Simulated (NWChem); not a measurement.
# Atomisation of phenol (C$_{6}$H$_{6}$O)

SMILES: Oc1ccccc1
```xyz
13

O     -2.2683     0.4225     0.0000
C     -0.9356     0.1555     0.0000
C     -0.0513     1.2449     0.0000
C      1.3253     1.0204     0.0000
C      1.8389    -0.2823     0.0000
C      0.9545    -1.3640     0.0000
C     -0.4272    -1.1516     0.0000
H     -2.7625    -0.4077     0.0000
H     -0.4652     2.2554     0.0000
H      2.0065     1.8755     0.0000
H      2.9180    -0.4511     0.0000
H      1.3388    -2.3874     0.0000
H     -1.1164    -2.0026     0.0000
```
Charge 0, spin multiplicity 1.

All runs are NWChem calculations. The geometry was optimised at B3LYP/def2-SVP, held to Cs symmetry and with no frequency check, so it may be a saddle point. It is one conformer; others weren't searched.

Basis set: def2-SVP. The atomisation energy is electronic alone: no zero-point, thermal, spin-orbit or counterpoise terms. No value is extrapolated to the basis-set limit. Free atoms are single determinants with multiplicities O 3, C 3, H 2.

B3LYP has NWChem's definition, with VWN1-RPA local correlation. No SCF solution was tested for a lower state. Open-shell Hartree-Fock references start from PBE0 orbitals.

Question: Order these methods by the atomisation energy they give, lowest first: HF, LDA (SVWN5), BHandHLYP, B3LYP.

Answer: HF (1096.5 kcal/mol), BHandHLYP (1431.6 kcal/mol), B3LYP (1479.0 kcal/mol), LDA (SVWN5) (1732.8 kcal/mol)
